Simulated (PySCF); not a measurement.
Stepwise substitution at one centre (B Cl-I). Gas-phase values, no solvent. Strings in code marks are SMILES.

The dipole moment from two functionals at the same geometries (CAM-B3LYP-D3(BJ)/def2-TZVP), both in PySCF: PBE-D3(BJ)/def2-TZVP and CAM-B3LYP-D3(BJ)/def2-TZVP. 

```json
[
 {"species": "0 of 3 Cl replaced by I (`ClB(Cl)Cl`)", "PBE-D3(BJ)/def2-TZVP (D)": "0.00", "CAM-B3LYP-D3(BJ)/def2-TZVP (D)": "0.00"},
 {"species": "1 of 3 Cl replaced by I (`ClB(Cl)I`)", "PBE-D3(BJ)/def2-TZVP (D)": "0.09", "CAM-B3LYP-D3(BJ)/def2-TZVP (D)": "0.06"},
 {"species": "2 of 3 Cl replaced by I (`ClB(I)I`)", "PBE-D3(BJ)/def2-TZVP (D)": "0.11", "CAM-B3LYP-D3(BJ)/def2-TZVP (D)": "0.07"},
 {"species": "3 of 3 Cl replaced by I (`IB(I)I`)", "PBE-D3(BJ)/def2-TZVP (D)": "0.00", "CAM-B3LYP-D3(BJ)/def2-TZVP (D)": "0.00"}
]
```

Over these four rows, the whole series, PBE-D3(BJ) minus CAM-B3LYP-D3(BJ), taken before rounding: mean +0.02 D, from 0.00 D to +0.03 D.
